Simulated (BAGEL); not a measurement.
# F3P (SMILES FP(F)F) at 4 levels

We compute a comparison of 4 runs (HF/STO-3G, HF/3-21G, HF/6-31G*, HF/6-311+G**) of F3P. 

Program for the calculation: BAGEL 1.2.2.

## Step 1: The structure to begin with

The species is F3P (4 atoms), typed as a singlet with charge 0. As SMILES, `FP(F)F`. The start is not the relaxed shape. At this shape the atoms don't form one bonded unit as the SMILES string has it.

Bond lengths: F1–P2 1.572 Å, P2–F3 1.572 Å. Angles: F1–P2–F3 97.6°. A long contact: P2–F4 2.357 Å.

## Step 2: The energy at HF/STO-3G (density fitting with qzvpp-jkfit) (run 1)

input.json reads:

```json
{ "bagel" : [

{
  "title" : "molecule",
  "basis" : "sto-3g",
  "df_basis" : "qzvpp-jkfit",
  "angstrom" : true,
  "geometry" : [
    { "atom" : "F", "xyz" : [    0.423128,   -1.028519,    1.435680 ] },
    { "atom" : "P", "xyz" : [   -0.708772,   -0.050719,    0.953480 ] },
    { "atom" : "F", "xyz" : [   -1.473172,   -1.061819,    0.024280 ] },
    { "atom" : "F", "xyz" : [    0.525000,    1.045200,   -0.730000 ] }
  ]
},
{ "title" : "hf" },
{ "title" : "print", "file" : "orbitals.molden", "orbitals" : true }

]}
```

Command:

```console
$ BAGEL_NUM_THREADS=1 BAGEL input.json > input.out
```

Standard output:

```text
* using 1 threads per process

  ===============================================================
  ===============================================================

  *** Geometry ***

  { "atom" : "F", "xyz" : [      0.799596,     -1.943619,      2.713042 ] },
  { "atom" : "P", "xyz" : [     -1.339385,     -0.095845,      1.801816 ] },
  { "atom" : "F", "xyz" : [     -2.783892,     -2.006547,      0.045883 ] },
  { "atom" : "F", "xyz" : [      0.992106,      1.975142,     -1.379500 ] },

  Number of auxiliary basis functions:      359

  Since a DF basis is specified, we compute 2- and 3-index integrals:
    o Being stored without compression. Storage requirement is 0.002 GB

  Number of basis functions:       24
  Number of electrons      :       42

    * METHOD: MOLECULE                             0.11

  *** RHF ***

  === Nuclear Repulsion ===
   167.9211583781

      * DIIS with orbital gradients will be used.

  === RHF iteration (sto-3g) ===
      0       -630.57353895          0.02524408           0.01
      1       -630.68858426          0.02594212           0.01
      2       -630.85056012          0.00296631           0.01
      3       -630.85323174          0.00123175           0.02
      4       -630.85387153          0.00033509           0.02
      5       -630.85393346          0.00005134           0.02
      6       -630.85393476          0.00001915           0.02
      7       -630.85393502          0.00000880           0.02
      8       -630.85393508          0.00000519           0.02
      9       -630.85393511          0.00000241           0.01
     10       -630.85393512          0.00000075           0.01
     11       -630.85393512          0.00000022           0.01
     12       -630.85393512          0.00000010           0.01
     13       -630.85393512          0.00000003           0.01
     14       -630.85393512          0.00000001           0.01
    * SCF iteration converged.

    * Permanent dipole moment:
           (    0.499657,     0.136183,    -0.674634) a.u.

    * METHOD: HF                                   0.26

    * METHOD: PRINT                                0.00

  ===============================================================
```

Run time: 0.63 s. Hardware: 1 thread of Intel Xeon Platinum 8259CL at 2.50GHz (Skylake/Cascade Lake), shared host; peak memory 0.081 GiB.

## Step 3: The energy at HF/3-21G (density fitting with qzvpp-jkfit) (run 2)

input.json: that of step 2 with these lines changed.

```diff
@@ -4,3 +4,3 @@
   "title" : "molecule",
-  "basis" : "sto-3g",
+  "basis" : "3-21g",
   "df_basis" : "qzvpp-jkfit",
```

Command:

```console
$ BAGEL_NUM_THREADS=1 BAGEL input.json > input.out
```

Standard output:

```text
* using 1 threads per process

  ===============================================================
  ===============================================================

  *** Geometry ***

  { "atom" : "F", "xyz" : [      0.799596,     -1.943619,      2.713042 ] },
  { "atom" : "P", "xyz" : [     -1.339385,     -0.095845,      1.801816 ] },
  { "atom" : "F", "xyz" : [     -2.783892,     -2.006547,      0.045883 ] },
  { "atom" : "F", "xyz" : [      0.992106,      1.975142,     -1.379500 ] },

  Number of auxiliary basis functions:      359

  Since a DF basis is specified, we compute 2- and 3-index integrals:
    o Being stored without compression. Storage requirement is 0.005 GB

  Number of basis functions:       40
  Number of electrons      :       42

    * METHOD: MOLECULE                             0.14

  *** RHF ***

  === Nuclear Repulsion ===
   167.9211583781

      * DIIS with orbital gradients will be used.

  === RHF iteration (3-21g) ===
      0       -635.34446435          0.04133659           0.03
      1       -635.43823620          0.03800894           0.03
      2       -635.63217229          0.00513632           0.03
      3       -635.63707383          0.00189801           0.03
      4       -635.63826207          0.00061792           0.03
      5       -635.63849892          0.00010697           0.03
      6       -635.63850567          0.00002712           0.03
      7       -635.63850613          0.00001315           0.03
      8       -635.63850627          0.00000762           0.03
      9       -635.63850632          0.00000301           0.03
     10       -635.63850633          0.00000113           0.03
     11       -635.63850633          0.00000056           0.03
     12       -635.63850633          0.00000018           0.03
     13       -635.63850633          0.00000005           0.03
     14       -635.63850633          0.00000002           0.04
     15       -635.63850633          0.00000001           0.03
    * SCF iteration converged.

    * Permanent dipole moment:
           (    1.076207,     0.202073,    -1.450882) a.u.

    * METHOD: HF                                   0.58

    * METHOD: PRINT                                0.01

  ===============================================================
```

Run time: 1 s. Hardware: 1 thread of Intel Xeon Platinum 8259CL at 2.50GHz (Skylake/Cascade Lake), shared host; peak memory 0.081 GiB.

Run 3 isn't shown in full; the table further down has it.

## Step 4: The energy at HF/6-311+G(d,p) (density fitting with qzvpp-jkfit) (run 4)

calc.json reads:

```json
{ "bagel": [

{
  "title": "molecule",
  "basis": "6-311+gss.json",
  "df_basis": "qzvpp-jkfit",
  "angstrom": true,
  "geometry": [
    { "atom": "F", "xyz": [       0.423128,      -1.028519,       1.435680 ] },
    { "atom": "P", "xyz": [      -0.708772,      -0.050719,       0.953480 ] },
    { "atom": "F", "xyz": [      -1.473172,      -1.061819,       0.024280 ] },
    { "atom": "F", "xyz": [       0.525000,       1.045200,      -0.730000 ] }
  ]
},

{ "title": "hf" },

{ "title": "print", "file": "orbitals.molden", "orbitals": true }

]}
```

The basis set 6-311+G** is read from a file made from the Basis Set Exchange's data (not shown).

Command:

```console
$ BAGEL_NUM_THREADS=1 BAGEL calc.json > calc.out
```

Standard output:

```text
* using 1 threads per process

  ===============================================================
  ===============================================================

  *** Geometry ***

  { "atom" : "F", "xyz" : [      0.799596,     -1.943619,      2.713042 ] },
  { "atom" : "P", "xyz" : [     -1.339385,     -0.095845,      1.801816 ] },
  { "atom" : "F", "xyz" : [     -2.783892,     -2.006547,      0.045883 ] },
  { "atom" : "F", "xyz" : [      0.992106,      1.975142,     -1.379500 ] },

  Number of auxiliary basis functions:      359

  Since a DF basis is specified, we compute 2- and 3-index integrals:
    o Being stored without compression. Storage requirement is 0.026 GB

  Number of basis functions:       96
  Number of electrons      :       42

    * METHOD: MOLECULE                             0.35

  *** RHF ***

  === Nuclear Repulsion ===
   167.9211583781

      * DIIS with orbital gradients will be used.

  === RHF iteration (6-311+gss.json) ===
      0       -638.52736555          0.04150016           0.12
      1       -638.50049441          0.04624560           0.11
      2       -639.08765913          0.00644996           0.06
      3       -639.10089026          0.00211653           0.06
      4       -639.10335211          0.00055961           0.07
      5       -639.10376974          0.00018693           0.06
      6       -639.10382339          0.00006694           0.06
      7       -639.10382994          0.00002622           0.06
      8       -639.10383060          0.00001388           0.07
      9       -639.10383075          0.00000477           0.06
     10       -639.10383078          0.00000162           0.06
     11       -639.10383078          0.00000083           0.06
     12       -639.10383078          0.00000040           0.06
     13       -639.10383078          0.00000017           0.06
     14       -639.10383078          0.00000008           0.06
     15       -639.10383078          0.00000004           0.06
     16       -639.10383078          0.00000002           0.06
     17       -639.10383078          0.00000001           0.09
    * SCF iteration converged.

    * Permanent dipole moment:
           (    1.396633,     0.644243,    -1.891897) a.u.

    * METHOD: HF                                   1.52

    * METHOD: PRINT                                0.03

  ===============================================================
```

Wall time 2.2 s (1 thread of Intel Xeon Platinum 8259CL at 2.50GHz (Skylake/Cascade Lake), shared host); peak memory 0.098 GiB.

## Step 5: Overview of the runs

```csv
run,level,energy (Eh),dipole moment (D),HOMO energy (eV),LUMO energy (eV),wall time
1,HF/STO-3G (density fitting with qzvpp-jkfit),-630.853935,2.16,-6.43,4.50,0.63 s
2,HF/3-21G (density fitting with qzvpp-jkfit),-635.638506,4.62,-11.74,0.06,1 s
3,"HF/6-31G* (density fitting with qzvpp-jkfit, spherical functions)",-638.981559,5.43,-12.25,0.14,1.1 s
4,HF/6-311+G** (density fitting with qzvpp-jkfit),-639.103831,6.20,-13.11,-0.83,2.2 s
```

## Step 6: Results

```
            quantity          value
 run 4: total energy  -639.10383 Eh
run 4: dipole moment         6.20 D
  run 4: HOMO energy      -13.11 eV
  run 4: LUMO energy       -0.83 eV
run 4: HOMO–LUMO gap       12.28 eV
```

**Reading.** The dipole moment runs from 2.16 D (HF/STO-3G) to 6.20 D (HF/6-311+G**). The HOMO–LUMO gap runs from 10.93 eV (HF/STO-3G) to 12.39 eV (HF/6-31G*). All runs together took 5 s, the longest 2.2 s.
